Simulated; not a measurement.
Two isomers of C3H3NO: A = `C#COC=N`, B = `CC(=O)C#N`.

Isolated molecules relaxed with PBE0-D4/def2-TZVP; ΔE leaves out vibrations. CCSD(T)/CBS adds triple-zeta CCSD(T) − MP2 to the extrapolated MP2 energy (def2 sets, frozen cores). This one scheme is used for every species. DFT in def2-TZVPP. B3LYP here is the variant with VWN-RPA as its local correlation; programs differ in this. Each species was taken in one conformer, which may not be the lowest.

(1) Which isomer does CCSD(T)/CBS put lower? Give the gap. (An estimate is asked.)

(2) Give E(B) − E(A) in kJ/mol with ωB97M-V, HF/def2-TZVPP, BLYP-D4, CCSD/def2-TZVPP, B3LYP-D4, B3LYP, MP2/def2-TZVPP. (Estimate.)

(3) Does the order hold for the free energy at 298.15 K (harmonic terms from PBE0-D4)? (Estimate.)

Largest T1 diagnostic: 0.015.

Answers

(1) Computed: B, by 210.3 kJ/mol.

(2) The program gave: ωB97M-V -208.3, HF/def2-TZVPP -225.5, BLYP-D4 -204.7, CCSD/def2-TZVPP -219.8, B3LYP-D4 -205.4, B3LYP -206.2, MP2/def2-TZVPP -222.5. None reverses the order clearly.

(3) Computed: Yes: G(B) − G(A) = -212.4 kJ/mol, for one conformer each.

Leaving LDA and LC-ωPBE aside and taking each functional with its dispersion term where it has one, the values, not all of them listed here, spread over 14.1 kJ/mol, from B97M-V to PBE-D4. LDA lies +28.9 kJ/mol from PBE without D4. From BLYP to BHLYP (50 % exact exchange), in def2-TZVPP and without D4, E(B) − E(A) moves by −3.6 kJ/mol.

Wall-clock times of runs on species here (8 atoms): BLYP-D4/def2-TZVPP single point (2 runs), 1.5 to 2.3 s each on 2 threads; PBE0-D4/def2-TZVP vibrational analysis (2 runs), 73 s to 1.8 min each on 2 threads, plus one NVIDIA H100 GPU for one of the runs. They ran on AMD EPYC 7R13 or Arm Neoverse V1. The hosts and some GPUs were shared, so the times are rough. The program was a development build.
